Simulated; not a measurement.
For Li3Bi (Fm-3m, No. 225; structure not from a measured cell), PBEsol (plane waves, PAW) gives:

equilibrium lattice constant a: 6.654 Å
enthalpy of formation: -0.569 eV/atom

Q: What does r²SCAN (PAW) give for the same quantities?

A: 
- lattice constant a: 6.702 Å (rises by 0.7 %)
- formation enthalpy: -0.625 eV/atom (moves by -0.056 eV/atom)

Changes are worked out from the printed values.

Unless a cell is named, each level is at its own relaxed cell (PBEsol 18.41, r²SCAN 18.81 Å³/atom).

Levels without +SOC leave out spin–orbit coupling, which shifts energies and cells of such heavy elements.

Caveats: the relaxation could not lower the start's symmetry, so the cell can be a saddle point above a distorted one (PBEsol, r²SCAN). The program's density-functional and Hartree–Fock values are scalar-relativistic unless marked +SOC, with PAW data made under PBE.
